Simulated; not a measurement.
A first try at a ladder of basis sets of NaO (charge +1), using the program's Python interface.

`nao.xyz`
```text
2

Na    0.00000    0.00000    0.00000
O     0.00000    0.00000    2.27500
```

`basis_nao.py`
```python
"""How the energy of NaO(+) converges with the basis."""

import dft as az


def main() -> None:
    mol = az.Crystal.molecule_from_extxyz("nao.xyz")

    base = (
        mol.calculation()
        .functional("b3lyp")
        .charge(1)
        .spin("collinear", total=2)
        .kpoints(2, 2, 2)
    )

    energies = {}
    for basis in ["STO-3G", "6-31G", "6-31G*", "def2-SVP", "def2-SVPD", "def2-TZVP", "def2-TZVPP"]:
        r = base.basis(gaussian=basis).run(threads=1, pin="off").report
        size = r["n_frozen"] + r["n_occupied"][0] + r["n_virtual"][0]
        energies[basis] = (r["reference_energy_ev"] / 27.211386246, r["free_energy_ev"] / 27.211386246)
        print(f"{basis:14s} {size:4d} orbitals  reference {energies[basis][0]:14.6f} Ha  total {energies[basis][1]:14.6f} Ha")

    last = energies["def2-TZVPP"][1]
    for basis, (_, total) in energies.items():
        print(f"{basis:14s} lies {27.211386 * (total - last):9.4f} eV above def2-TZVPP")


if __name__ == "__main__":
    main()
```

```console
$ python basis_nao.py
Traceback (most recent call last):
  File "basis_nao.py", line 30, in <module>
    main()
    ~~~~^^
  File "basis_nao.py", line 19, in main
    r = base.basis(gaussian=basis).run(threads=1, pin="off").report
        ~~~~~~~~~~~~~~~~~~~~~~~~~~~~~~^^^^^^^^^^^^^^^^^^^^^^
  ...
dft.RefusalError: invalid value for `basis.gaussian`: such a run doesn't read kpoints; remove what it names
```
(Library frames cut from the traceback.)

What is wrong, and how is it mended?

The fault: a molecule in a Gaussian basis takes no k-points. The change:

```diff
--- before
+++ after
@@ -13,3 +13,2 @@
         .spin("collinear", total=2)
-        .kpoints(2, 2, 2)
     )
```

The mended script runs so:

```console
$ python basis_nao.py
STO-3G           14 orbitals  reference    -234.221421 Ha  total    -234.221421 Ha
6-31G            22 orbitals  reference    -237.151608 Ha  total    -237.151608 Ha
6-31G*           34 orbitals  reference    -237.156330 Ha  total    -237.156330 Ha
def2-SVP         29 orbitals  reference    -237.048334 Ha  total    -237.048334 Ha
def2-SVPD        41 orbitals  reference    -237.053768 Ha  total    -237.053768 Ha
def2-TZVP        63 orbitals  reference    -237.198211 Ha  total    -237.198211 Ha
def2-TZVPP       63 orbitals  reference    -237.198211 Ha  total    -237.198211 Ha
STO-3G         lies   81.0026 eV above def2-TZVPP
6-31G          lies    1.2681 eV above def2-TZVPP
6-31G*         lies    1.1396 eV above def2-TZVPP
def2-SVP       lies    4.0784 eV above def2-TZVPP
def2-SVPD      lies    3.9305 eV above def2-TZVPP
def2-TZVP      lies    0.0000 eV above def2-TZVPP
def2-TZVPP     lies    0.0000 eV above def2-TZVPP
```

Caveats:
- The drop along the ladder measures the basis error, and is no property of the molecule.
- The geometry is a force-field or estimated start, not a minimum of this method, and the last set is no limit. Much of the fall in a total is atomic energy, which cancels in bond and reaction energies.
- The species is open-shell (spin multiplicity 3).
- b3lyp holds the VWN-RPA fit, as in Gaussian; the form of ORCA and Turbomole is b3lyp5.
- Totals across families of basis sets mostly measure their core functions.
- The spin state was assumed, and another may lie lower.
- It ran for 9.6 s on 1 thread of Intel(R) Xeon(R) Platinum 8488C (Sapphire Rapids) (shared host), peak memory 0.2 GiB.

(Lines on the test bed's own set-up are left out of the output.)
